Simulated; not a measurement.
in.yaml

```yaml
crystal:
  periodic: [false, false, false]
  atoms:
    - {symbol: B, position_ang: [0.000000, 0.000000, -1.674700]}
    - {symbol: B, position_ang: [0.000000, 0.000000, -0.133200]}
    - {symbol: Ge, position_ang: [0.000000, 0.000000, 1.807900]}
basis:
  gaussian: {orbitals: cc-pVDZ}
magnetization: {spin_polarized: true, initial_magnetization: 2}
correlation: {method: bccd_t, electrons: valence}
```

```sh
$ dft run in.yaml --threads 1 --pin off --events-out ev --progress --plain --max-ram 2393MiB
```

The program prints:

```
595 factors; integrals over basis functions are off by at most 1.3e-3 eV
mean field evaluation 1: about -57808.2097 eV, gradient 1.1e1 eV
mean field evaluation 2: about -57808.2958 eV, gradient 1.1e1 eV
mean field evaluation 4: about -57810.0657 eV, gradient 3.4e0 eV
mean field evaluation 8: about -57810.6870 eV, gradient 1.2e0 eV
mean field evaluation 16: about -57811.3108 eV, gradient 5.7e-3 eV
mean field evaluation 32: about -57810.6681 eV, gradient 4.9e-1 eV
mean field evaluation 64: about -57810.7002 eV, gradient 1.1e-3 eV
mean field evaluation 96: about -57810.5774 eV, gradient 5.7e-3 eV
mean field evaluation 128: about -57810.0227 eV, gradient 1.4e-3 eV
mean field evaluation 160: about -57810.7002 eV, gradient 4.4e-3 eV
...
mean field -57811.31078078 eV, -2124.5264852798 hartree, gradient 7.0e-6 eV, S^2 2.777452; 33 other end points of the search recorded, 0 dependent functions left out
determinant -57811.31078078 eV, -2124.5264852798 hartree, with singles and doubles -57817.15903289 eV, -2124.7414045808 hartree
determinant -57810.70018334 eV, -2124.5040462379 hartree, with singles and doubles -57816.97708770 eV, -2124.7347182184 hartree
determinant -57810.46528744 eV, -2124.4954139727 hartree, with singles and doubles -57815.88371681 eV, -2124.6945375793 hartree
determinant -57810.15338259 eV, -2124.4839516809 hartree, with singles and doubles -57815.78716615 eV, -2124.6909894079 hartree
determinant -57810.02273182 eV, -2124.4791503534 hartree, with singles and doubles -57816.26121042 eV, -2124.7084102137 hartree
determinant -57809.90455058 eV, -2124.4748072730 hartree, with singles and doubles -57815.71030726 eV, -2124.6881648959 hartree
determinant -57809.41933172 eV, -2124.4569758088 hartree, with singles and doubles -57815.14398518 eV, -2124.6673529432 hartree
determinant -57809.29815317 eV, -2124.4525225793 hartree, with singles and doubles -57815.05993591 eV, -2124.6642641896 hartree
determinant -57808.63458202 eV, -2124.4281367892 hartree, with singles and doubles -57814.25189210 eV, -2124.6345691273 hartree
determinant -57808.60624462 eV, -2124.4270954090 hartree, with singles and doubles -57814.60602483 eV, -2124.6475832651 hartree
determinant -57808.53335328 eV, -2124.4244167017 hartree, with singles and doubles -57815.15270405 eV, -2124.6676733558 hartree
determinant -57808.43011568 eV, -2124.4206227900 hartree, with singles and doubles -57815.28948967 eV, -2124.6727001345 hartree
determinant -57808.33674248 eV, -2124.4171913882 hartree, with singles and doubles -57814.78161329 eV, -2124.6540360218 hartree
determinant -57808.09566986 eV, -2124.4083321326 hartree, with singles and doubles -57814.00764502 eV, -2124.6255932127 hartree
determinant -57807.87751119 eV, -2124.4003149495 hartree, with singles and doubles -57814.85365788 eV, -2124.6566836118 hartree
determinant -57811.31078078 eV, -2124.5264852798 hartree, with singles and doubles -57817.18551285 eV, -2124.7423777012 hartree
determinant -57810.70018334 eV, -2124.5040462379 hartree, with singles and doubles -57817.03185633 eV, -2124.7367309284 hartree
11 core orbitals not correlated: weight in the atoms' cores, before any rotation towards them, 1.000 or more for the frozen orbitals, at most 0.000 for the correlated occupied ones
reference -57811.31078078 eV, -2124.5264852798 hartree; 11, 9 occupied and 33, 35 virtual orbitals, 595 factors
second order -4.70064362 eV of doubles, -0.00000000 eV of singles
...
cycle   7  -5.82966193 eV  change    3.8e-3 eV  update   2.5e-3
cycle   8  -5.82725501 eV  change    2.4e-3 eV  update   1.4e-3
cycle   9  -5.82684881 eV  change    4.1e-4 eV  update   7.8e-4
cycle  10  -5.82698594 eV  change   -1.4e-4 eV  update   4.7e-4
cycle  11  -5.82651186 eV  change    4.7e-4 eV  update   3.1e-4
cycle  12  -5.82661048 eV  change   -9.9e-5 eV  update   1.6e-4
cycle  13  -5.82677605 eV  change   -1.7e-4 eV  update   8.6e-5
cycle  14  -5.82677899 eV  change   -2.9e-6 eV  update   4.6e-5
cycle  15  -5.82674476 eV  change    3.4e-5 eV  update   2.9e-5
cycle  16  -5.82675918 eV  change   -1.4e-5 eV  update   2.0e-5
perturbative correction -0.44155257 eV, -0.0162267577 hartree
Total energy: -57817.57909253 eV, -2124.7568414878 hartree
```

The singles that turn the determinant into the Brueckner one have T1 = 0.078.

Ran on 1 thread of Arm Neoverse V2, shared host: 41 s wall, 0.19 GiB peak host memory.
